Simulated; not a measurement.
# Molecular dynamics of BFH3Si

Input:

```yaml
crystal:
  periodic: [false, false, false]
  atoms:
    - { symbol: F, position_ang: [0.116095, -2.302174, 0.233411] }
    - { symbol: B, position_ang: [0.287765, -1.034146, 0.53934] }
    - { symbol: Si, position_ang: [-0.41501, 0.641719, 0.070033] }
    - { symbol: H, position_ang: [-1.338497, 1.122072, -1.040346] }
    - { symbol: H, position_ang: [0.974843, -0.214714, -0.430737] }
    - { symbol: H, position_ang: [0.374804, 1.787233, 0.628308] }
magnetization:
  spin_polarized: true
  initial_magnetization: 1
basis:
  gaussian: { orbitals: def2-SVP }
hamiltonian:
  xc: lda
md:
  timestep: 0.5
  n_steps: 200
  ensemble: nve
  temperature: 300.0
  initial_velocities: maxwell_boltzmann
  seed: 8418
```

Launched with:

```bash
$ dft run input.yaml --threads 1 --pin off --max-ram 2048MiB --backend cpu --events-out ev --progress --plain --runs-dir out
```

It starts at the highest image of a converged band, a first-order saddle point between two minima.

Output, in part (one step line in 3, the closing report, with atoms numbered from 0):

```
md step     0: t =     0.00 fs  T =   300.0 K  F+E_penalty+E_count = -11255.32131713 eV  E_kin = 0.155112 eV  conserved = -11255.16620513 eV  (39 SCF iters)
md step     3: t =     1.50 fs  T =   265.7 K  F+E_penalty+E_count = -11255.30342486 eV  E_kin = 0.137376 eV  conserved = -11255.16604905 eV  (31 SCF iters)
md step     6: t =     3.00 fs  T =   197.6 K  F+E_penalty+E_count = -11255.26795618 eV  E_kin = 0.102182 eV  conserved = -11255.16577422 eV  (31 SCF iters)
md step     9: t =     4.50 fs  T =   163.4 K  F+E_penalty+E_count = -11255.25021593 eV  E_kin = 0.084505 eV  conserved = -11255.16571123 eV  (24 SCF iters)
md step    12: t =     6.00 fs  T =   180.5 K  F+E_penalty+E_count = -11255.25918325 eV  E_kin = 0.093309 eV  conserved = -11255.16587440 eV  (31 SCF iters)
md step    15: t =     7.50 fs  T =   209.1 K  F+E_penalty+E_count = -11255.27414050 eV  E_kin = 0.108106 eV  conserved = -11255.16603442 eV  (31 SCF iters)
md step    18: t =     9.00 fs  T =   207.3 K  F+E_penalty+E_count = -11255.27326780 eV  E_kin = 0.107208 eV  conserved = -11255.16605963 eV  (30 SCF iters)
md step    21: t =    10.50 fs  T =   169.9 K  F+E_penalty+E_count = -11255.25377896 eV  E_kin = 0.087863 eV  conserved = -11255.16591563 eV  (30 SCF iters)
md step    24: t =    12.00 fs  T =   135.1 K  F+E_penalty+E_count = -11255.23560703 eV  E_kin = 0.069877 eV  conserved = -11255.16572978 eV  (29 SCF iters)
md step    27: t =    13.50 fs  T =   147.1 K  F+E_penalty+E_count = -11255.24185534 eV  E_kin = 0.076061 eV  conserved = -11255.16579395 eV  (30 SCF iters)
md step    30: t =    15.00 fs  T =   189.5 K  F+E_penalty+E_count = -11255.26404790 eV  E_kin = 0.098004 eV  conserved = -11255.16604350 eV  (30 SCF iters)
md step    33: t =    16.50 fs  T =   204.6 K  F+E_penalty+E_count = -11255.27184187 eV  E_kin = 0.105777 eV  conserved = -11255.16606469 eV  (30 SCF iters)
md step    36: t =    18.00 fs  T =   185.9 K  F+E_penalty+E_count = -11255.26196384 eV  E_kin = 0.096121 eV  conserved = -11255.16584270 eV  (29 SCF iters)
md step    39: t =    19.50 fs  T =   184.2 K  F+E_penalty+E_count = -11255.26096210 eV  E_kin = 0.095228 eV  conserved = -11255.16573415 eV  (30 SCF iters)
md step    42: t =    21.00 fs  T =   227.2 K  F+E_penalty+E_count = -11255.28326845 eV  E_kin = 0.117448 eV  conserved = -11255.16582035 eV  (30 SCF iters)
md step    45: t =    22.50 fs  T =   295.4 K  F+E_penalty+E_count = -11255.31865886 eV  E_kin = 0.152728 eV  conserved = -11255.16593046 eV  (30 SCF iters)
md step    48: t =    24.00 fs  T =   359.3 K  F+E_penalty+E_count = -11255.35177917 eV  E_kin = 0.185772 eV  conserved = -11255.16600722 eV  (29 SCF iters)
md step    51: t =    25.50 fs  T =   399.4 K  F+E_penalty+E_count = -11255.37252276 eV  E_kin = 0.206493 eV  conserved = -11255.16602999 eV  (30 SCF iters)
md step    54: t =    27.00 fs  T =   414.9 K  F+E_penalty+E_count = -11255.38044776 eV  E_kin = 0.214518 eV  conserved = -11255.16592933 eV  (29 SCF iters)
md step    57: t =    28.50 fs  T =   434.7 K  F+E_penalty+E_count = -11255.39056593 eV  E_kin = 0.224750 eV  conserved = -11255.16581555 eV  (29 SCF iters)
md step    60: t =    30.00 fs  T =   486.1 K  F+E_penalty+E_count = -11255.41722488 eV  E_kin = 0.251314 eV  conserved = -11255.16591131 eV  (29 SCF iters)
md step    63: t =    31.50 fs  T =   547.6 K  F+E_penalty+E_count = -11255.44918821 eV  E_kin = 0.283129 eV  conserved = -11255.16605964 eV  (28 SCF iters)
md step    66: t =    33.00 fs  T =   584.1 K  F+E_penalty+E_count = -11255.46803918 eV  E_kin = 0.302018 eV  conserved = -11255.16602126 eV  (29 SCF iters)
md step    69: t =    34.50 fs  T =   599.5 K  F+E_penalty+E_count = -11255.47593381 eV  E_kin = 0.309985 eV  conserved = -11255.16594850 eV  (29 SCF iters)
md step    72: t =    36.00 fs  T =   609.9 K  F+E_penalty+E_count = -11255.48126578 eV  E_kin = 0.315319 eV  conserved = -11255.16594679 eV  (29 SCF iters)
md step    75: t =    37.50 fs  T =   619.1 K  F+E_penalty+E_count = -11255.48599877 eV  E_kin = 0.320086 eV  conserved = -11255.16591305 eV  (29 SCF iters)
md step    78: t =    39.00 fs  T =   636.8 K  F+E_penalty+E_count = -11255.49509703 eV  E_kin = 0.329233 eV  conserved = -11255.16586378 eV  (29 SCF iters)
md step    81: t =    40.50 fs  T =   674.6 K  F+E_penalty+E_count = -11255.51466656 eV  E_kin = 0.348773 eV  conserved = -11255.16589400 eV  (29 SCF iters)
md step    84: t =    42.00 fs  T =   725.9 K  F+E_penalty+E_count = -11255.54129534 eV  E_kin = 0.375329 eV  conserved = -11255.16596611 eV  (29 SCF iters)
md step    87: t =    43.50 fs  T =   774.4 K  F+E_penalty+E_count = -11255.56639161 eV  E_kin = 0.400416 eV  conserved = -11255.16597562 eV  (29 SCF iters)
md step    90: t =    45.00 fs  T =   814.8 K  F+E_penalty+E_count = -11255.58728002 eV  E_kin = 0.421286 eV  conserved = -11255.16599427 eV  (29 SCF iters)
md step    93: t =    46.50 fs  T =   839.5 K  F+E_penalty+E_count = -11255.60015835 eV  E_kin = 0.434061 eV  conserved = -11255.16609712 eV  (29 SCF iters)
md step    96: t =    48.00 fs  T =   827.1 K  F+E_penalty+E_count = -11255.59376138 eV  E_kin = 0.427634 eV  conserved = -11255.16612766 eV  (29 SCF iters)
md step    99: t =    49.50 fs  T =   773.3 K  F+E_penalty+E_count = -11255.56589928 eV  E_kin = 0.399839 eV  conserved = -11255.16606032 eV  (29 SCF iters)
md step   102: t =    51.00 fs  T =   696.2 K  F+E_penalty+E_count = -11255.52598370 eV  E_kin = 0.359975 eV  conserved = -11255.16600845 eV  (30 SCF iters)
md step   105: t =    52.50 fs  T =   612.9 K  F+E_penalty+E_count = -11255.48284572 eV  E_kin = 0.316910 eV  conserved = -11255.16593562 eV  (30 SCF iters)
md step   108: t =    54.00 fs  T =   543.3 K  F+E_penalty+E_count = -11255.44678188 eV  E_kin = 0.280930 eV  conserved = -11255.16585228 eV  (30 SCF iters)
md step   111: t =    55.50 fs  T =   506.4 K  F+E_penalty+E_count = -11255.42770876 eV  E_kin = 0.261839 eV  conserved = -11255.16587009 eV  (29 SCF iters)
md step   114: t =    57.00 fs  T =   495.9 K  F+E_penalty+E_count = -11255.42236434 eV  E_kin = 0.256375 eV  conserved = -11255.16598915 eV  (29 SCF iters)
md step   117: t =    58.50 fs  T =   482.6 K  F+E_penalty+E_count = -11255.41554307 eV  E_kin = 0.249514 eV  conserved = -11255.16602913 eV  (30 SCF iters)
md step   120: t =    60.00 fs  T =   457.4 K  F+E_penalty+E_count = -11255.40240267 eV  E_kin = 0.236506 eV  conserved = -11255.16589665 eV  (30 SCF iters)
md step   123: t =    61.50 fs  T =   449.6 K  F+E_penalty+E_count = -11255.39827690 eV  E_kin = 0.232451 eV  conserved = -11255.16582591 eV  (31 SCF iters)
md step   126: t =    63.00 fs  T =   475.6 K  F+E_penalty+E_count = -11255.41182243 eV  E_kin = 0.245886 eV  conserved = -11255.16593630 eV  (29 SCF iters)
md step   129: t =    64.50 fs  T =   512.9 K  F+E_penalty+E_count = -11255.43118974 eV  E_kin = 0.265174 eV  conserved = -11255.16601592 eV  (29 SCF iters)
md step   132: t =    66.00 fs  T =   541.0 K  F+E_penalty+E_count = -11255.44576739 eV  E_kin = 0.279741 eV  conserved = -11255.16602674 eV  (30 SCF iters)
md step   135: t =    67.50 fs  T =   555.4 K  F+E_penalty+E_count = -11255.45316048 eV  E_kin = 0.287142 eV  conserved = -11255.16601841 eV  (30 SCF iters)
md step   138: t =    69.00 fs  T =   558.1 K  F+E_penalty+E_count = -11255.45454856 eV  E_kin = 0.288568 eV  conserved = -11255.16598018 eV  (30 SCF iters)
md step   141: t =    70.50 fs  T =   557.7 K  F+E_penalty+E_count = -11255.45434358 eV  E_kin = 0.288370 eV  conserved = -11255.16597313 eV  (29 SCF iters)
md step   144: t =    72.00 fs  T =   554.2 K  F+E_penalty+E_count = -11255.45260655 eV  E_kin = 0.286551 eV  conserved = -11255.16605554 eV  (30 SCF iters)
md step   147: t =    73.50 fs  T =   527.0 K  F+E_penalty+E_count = -11255.43863969 eV  E_kin = 0.272490 eV  conserved = -11255.16614995 eV  (30 SCF iters)
md step   150: t =    75.00 fs  T =   455.7 K  F+E_penalty+E_count = -11255.40169073 eV  E_kin = 0.235601 eV  conserved = -11255.16609015 eV  (31 SCF iters)
md step   153: t =    76.50 fs  T =   358.1 K  F+E_penalty+E_count = -11255.35105086 eV  E_kin = 0.185167 eV  conserved = -11255.16588364 eV  (30 SCF iters)
md step   156: t =    78.00 fs  T =   285.8 K  F+E_penalty+E_count = -11255.31352301 eV  E_kin = 0.147751 eV  conserved = -11255.16577230 eV  (30 SCF iters)
md step   159: t =    79.50 fs  T =   267.3 K  F+E_penalty+E_count = -11255.30407064 eV  E_kin = 0.138230 eV  conserved = -11255.16584100 eV  (31 SCF iters)
md step   162: t =    81.00 fs  T =   285.5 K  F+E_penalty+E_count = -11255.31357883 eV  E_kin = 0.147597 eV  conserved = -11255.16598232 eV  (30 SCF iters)
md step   165: t =    82.50 fs  T =   302.2 K  F+E_penalty+E_count = -11255.32230898 eV  E_kin = 0.156249 eV  conserved = -11255.16605976 eV  (31 SCF iters)
md step   168: t =    84.00 fs  T =   297.0 K  F+E_penalty+E_count = -11255.31953863 eV  E_kin = 0.153562 eV  conserved = -11255.16597642 eV  (31 SCF iters)
md step   171: t =    85.50 fs  T =   289.4 K  F+E_penalty+E_count = -11255.31545318 eV  E_kin = 0.149623 eV  conserved = -11255.16583030 eV  (31 SCF iters)
md step   174: t =    87.00 fs  T =   314.9 K  F+E_penalty+E_count = -11255.32863371 eV  E_kin = 0.162832 eV  conserved = -11255.16580161 eV  (30 SCF iters)
md step   177: t =    88.50 fs  T =   379.8 K  F+E_penalty+E_count = -11255.36233828 eV  E_kin = 0.196386 eV  conserved = -11255.16595198 eV  (31 SCF iters)
md step   180: t =    90.00 fs  T =   445.6 K  F+E_penalty+E_count = -11255.39654646 eV  E_kin = 0.230395 eV  conserved = -11255.16615124 eV  (29 SCF iters)
md step   183: t =    91.50 fs  T =   463.6 K  F+E_penalty+E_count = -11255.40585332 eV  E_kin = 0.239696 eV  conserved = -11255.16615759 eV  (30 SCF iters)
md step   186: t =    93.00 fs  T =   434.2 K  F+E_penalty+E_count = -11255.39039295 eV  E_kin = 0.224481 eV  conserved = -11255.16591147 eV  (29 SCF iters)
md step   189: t =    94.50 fs  T =   416.2 K  F+E_penalty+E_count = -11255.38095372 eV  E_kin = 0.215202 eV  conserved = -11255.16575203 eV  (29 SCF iters)
md step   192: t =    96.00 fs  T =   446.5 K  F+E_penalty+E_count = -11255.39681238 eV  E_kin = 0.230882 eV  conserved = -11255.16593061 eV  (29 SCF iters)
md step   195: t =    97.50 fs  T =   483.9 K  F+E_penalty+E_count = -11255.41636021 eV  E_kin = 0.250209 eV  conserved = -11255.16615167 eV  (29 SCF iters)
md step   198: t =    99.00 fs  T =   475.8 K  F+E_penalty+E_count = -11255.41209926 eV  E_kin = 0.246007 eV  conserved = -11255.16609251 eV  (28 SCF iters)
md step   200: t =   100.00 fs  T =   449.2 K  F+E_penalty+E_count = -11255.39818658 eV  E_kin = 0.232255 eV  conserved = -11255.16593164 eV  (28 SCF iters)
Total energy: -11255.39821501 eV, -413.6282552188 hartree
Atom 0 at     0.106776    -2.288334     0.214351 Å, force     0.171577    -0.646087    -0.361529 eV/Å
Atom 1 at     0.121704    -1.107344     0.719486 Å, force     0.028888     0.401545     0.693828 eV/Å
Atom 2 at    -0.283944     0.647126    -0.010357 Å, force    -0.477152     0.248060     0.776923 eV/Å
Atom 3 at    -1.745591     0.051327     0.086081 Å, force     0.476972     0.534889    -0.516987 eV/Å
Atom 4 at     0.368575     1.202850    -1.244225 Å, force    -0.312400    -0.033163    -0.454573 eV/Å
Atom 5 at    -0.307092     1.813894     0.982525 Å, force     0.112115    -0.505244    -0.137661 eV/Å
Dipole moment:     0.040185     0.072468    -0.163953 e Å
```

The run went to its last step. The conserved energy stayed within 0.085 meV per atom of its start (net change 0.045 meV per atom), so the integration is sound. The kinetic energy rose, since the run started high on the potential surface and went downhill. A run of 0.1 ps of so small a system gives no equilibrium averages.

Between its relaxed ends the band would form B2–H5 and break Si3–H5. These pairs go: B2–H5 1.44 → 3.04 Å, Si3–H5 1.71 → 1.50 Å. In the last frame they stand as before the step (other bonds may differ from the relaxed reactants and products). It ends as one piece, BFH3Si. Pairs count as bonded within 1.25 times the sum of covalent radii (0.12 Å more for H–H).

Last frame:

```xyz
6
Properties=species:S:1:pos:R:3
F 0.107 -2.288 0.214
B 0.122 -1.107 0.720
Si -0.284 0.647 -0.010
H -1.746 0.051 0.086
H 0.369 1.203 -1.244
H -0.307 1.814 0.983
```

The run took 5.7 min on 1 thread of AMD EPYC (Zen 3), with other jobs on the host, peak memory 0.11 GiB.
